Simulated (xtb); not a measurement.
xtb input (GFN1-xTB):

```bash
xtb mol.xyz --gfn 1 --sp --chrg 0 --uhf 0
```
mol.xyz:
```
7

C      0.00598162    -0.74638564    -0.79142779
S     -0.00405660     0.00755066     0.86715118
C      0.00148343     0.73249072    -0.80432606
H     -0.90354333    -1.26373096    -1.06830194
H      0.92121449    -1.25810671    -1.05981456
H      0.91360094     1.24501043    -1.08164591
H     -0.91115687     1.23938617    -1.09013329
```

End of the output:

```
         :::::::::::::::::::::::::::::::::::::::::::::::::::::
         ::                     SUMMARY                     ::
         :::::::::::::::::::::::::::::::::::::::::::::::::::::
         :: total energy             -10.045395622130 Eh    ::
         :: gradient norm              0.020697377295 Eh/a0 ::
         :: HOMO-LUMO gap              4.547538052195 eV    ::
         ::.................................................::
         :: SCC energy               -10.145619711196 Eh    ::
         :: -> electrostatic           0.004684812318 Eh    ::
         :: repulsion energy           0.101935580713 Eh    ::
         :: dispersion energy         -0.001711491647 Eh    ::
         :: halogen bond corr.         0.000000000000 Eh    ::
         :: add. restraining           0.000000000000 Eh    ::
         :: total charge               0.000000000000 e     ::
         :::::::::::::::::::::::::::::::::::::::::::::::::::::

           -------------------------------------------------
          |                Property Printout                |
           -------------------------------------------------

    * Orbital Energies and Occupations

         #    Occupation            Energy/Eh            Energy/eV
      -------------------------------------------------------------
         1        2.0000           -0.8511206             -23.1602
         2        2.0000           -0.6523154             -17.7504
         3        2.0000           -0.6160408             -16.7633
         4        2.0000           -0.5712187             -15.5437
         5        2.0000           -0.5395509             -14.6819
         6        2.0000           -0.5037812             -13.7086
         7        2.0000           -0.4772191             -12.9858
         8        2.0000           -0.4560694             -12.4103
         9        2.0000           -0.3900318             -10.6133 (HOMO)
        10                         -0.2229128              -6.0658 (LUMO)
        11                         -0.1623271              -4.4171
        12                         -0.1177417              -3.2039
        13                         -0.0876876              -2.3861
        14                         -0.0876511              -2.3851
        15                         -0.0592419              -1.6121
        16                         -0.0175632              -0.4779
        17                         -0.0134829              -0.3669
        18                         -0.0113480              -0.3088
Note: The following floating-point exceptions are signalling: IEEE_DENORMAL
normal termination of xtb
        19                          0.0460868               1.2541
        20                          0.1741318               4.7384
       ...                                ...                  ...
        25                          0.4162880              11.3278
      -------------------------------------------------------------
                  HL-Gap            0.1671189 Eh            4.5475 eV
             Fermi-level           -0.3064723 Eh           -8.3395 eV

  Mulliken/CM5 charges         n(s)   n(p)   n(d)
     1C     0.01014 -0.08225   1.023  2.967  0.000
     2S    -0.14673 -0.18411   1.943  4.215 -0.012
     3C     0.01014 -0.08225   1.023  2.967  0.000
     4H     0.03161  0.08716   0.968  0.000  0.000
     5H     0.03161  0.08716   0.968  0.000  0.000
     6H     0.03161  0.08716   0.968  0.000  0.000
     7H     0.03161  0.08716   0.968  0.000  0.000

Wiberg/Mayer (AO) data.
largest (>0.10) Wiberg bond orders for each atom

 ---------------------------------------------------------------------------
     #   Z sym  total        # sym  WBO       # sym  WBO       # sym  WBO
 ---------------------------------------------------------------------------
     1   6 C    3.962 --     3 C    1.049     4 H    0.986     5 H    0.986
                             2 S    0.939
     2  16 S    1.934 --     1 C    0.939     3 C    0.939
     3   6 C    3.962 --     1 C    1.049     7 H    0.986     6 H    0.986
                             2 S    0.939
     4   1 H    1.014 --     1 C    0.986
     5   1 H    1.014 --     1 C    0.986
     6   1 H    1.014 --     3 C    0.986
     7   1 H    1.014 --     3 C    0.986
 ---------------------------------------------------------------------------

Topologies differ in total number of bonds
Writing topology from bond orders to xtbtopo.mol

 dipole moment from electron density (au)
     X       Y       Z
   0.0028  -0.0051  -0.5910  total (Debye):    1.502

           -------------------------------------------------
          | TOTAL ENERGY              -10.045395622130 Eh   |
          | GRADIENT NORM               0.020697377295 Eh/α |
          | HOMO-LUMO GAP               4.547538052195 eV   |
           -------------------------------------------------

------------------------------------------------------------------------
------------------------------------------------------------------------
 total:
 SCF:
```
